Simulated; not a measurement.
C4H8S can be A, `C1CCSC1`, or B, `C=CC(C)S`.

Gas-phase electronic energies from the program, PBE0-D4/def2-TZVP geometries. CCSD(T)/CBS is the MP2 limit (def2-TZVPP, def2-QZVPP) plus CCSD(T) − MP2 in def2-TZVPP, frozen cores. DFT in def2-TZVPP. B3LYP here is the variant with VWN-RPA as its local correlation; programs differ in this. One conformer a species, not always the lowest.

Task: Which is lower in electronic energy at CCSD(T)/CBS, and by how much? (Best estimate.)

Result: The calculation gave: A, by 17.6 kcal/mol.

Task: Give E(B) − E(A) in kcal/mol with PBE0-D4, PBE-D4, MP2/def2-TZVPP, B3LYP, B3LYP-D4, HF/def2-TZVPP, B2PLYP. (Best estimate.)

Result: The calculation gave: PBE0-D4 21.2, PBE-D4 18.7, MP2/def2-TZVPP 19.8, B3LYP 14.8, B3LYP-D4 15.3, HF/def2-TZVPP 15.1, B2PLYP 16.4. None reverses the order clearly.

Largest T1 diagnostic: 0.010.

From PBE to PBE0 (25 % exact exchange), in def2-TZVPP and without D4, E(B) − E(A) moves by +2.6 kcal/mol. In def2-TZVPP, CCSD(T) changes the Hartree–Fock value by +2.4 kcal/mol (the triples alone add −0.2 kcal/mol) and MP2 changes it by +4.7 kcal/mol.

Wall-clock times of runs on species here (13 atoms): PBE-D4/def2-TZVPP single point (2 runs), 2.4 to 2.9 s each; PBE0-D4/def2-TZVP vibrational analysis, 3.5 min. They ran on 4 threads of Arm Neoverse V2. The hosts were shared with other jobs. The program was a development build.
